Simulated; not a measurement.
`CN(C)CF` from Hartree–Fock to CCSD(T)

Z-matrix (Å, degrees):
```
C
N 1 1.446
H 1 1.099 2 113.0
H 1 1.092 2 109.6 3 120.9
H 1 1.092 2 109.5 3 -120.7
C 2 1.446 1 113.3 3 62.2
C 2 1.396 1 115.3 3 -73.6
H 6 1.092 2 109.5 1 58.4
H 6 1.092 2 109.6 1 176.9
H 6 1.099 2 113.0 1 -62.2
F 7 1.414 2 113.6 1 67.5
H 7 1.092 2 110.3 1 -174.0
H 7 1.092 2 110.3 1 -51.0
```

Total charge 0; spin multiplicity 1. The geometry is a stationary point of PBE0-D4/def2-TZVP. It is one conformer, not always the lowest. Frozen core, restricted reference. CBS rows extrapolate triple and quadruple zeta; past MP2 they add the triple-zeta difference.

```tsv
basis	HF (Eh)	MP2 corr.	CCSD corr.	(T)	CCSD(T) total
def2-SVP	-271.92792	-0.78216	?	-0.02138	?
def2-TZVPP	?	-0.98777	-1.02786	-0.03748	?
def2-QZVPP	-272.25796	-1.06007	–	–	–
CBS(def2)	?	-1.11363	?	as TZ	?
```

(1) Fill in the withheld values. (Estimate.)

## Answers

(1) Computed: def2-SVP CCSD corr.: -0.83565; def2-SVP CCSD(T) total: -272.78495; def2-TZVPP HF (Eh): -272.24523; def2-TZVPP CCSD(T) total: -273.31057; CBS(def2) HF (Eh): -272.25972; CBS(def2) CCSD corr.: -1.15371; CBS(def2) CCSD(T) total: -273.45091.

Wall times of runs on this molecule (13 atoms): PBE0-D4/def2-SVP single point, 0.9 s; CCSD(T)/def2-SVP single point, 6 s; MP2/def2-QZVPP single point, 22 s; CCSD(T)/def2-TZVPP single point, 3 min. They ran on 4 threads of Arm Neoverse V2. The hosts were shared with other jobs. The program was a development build.
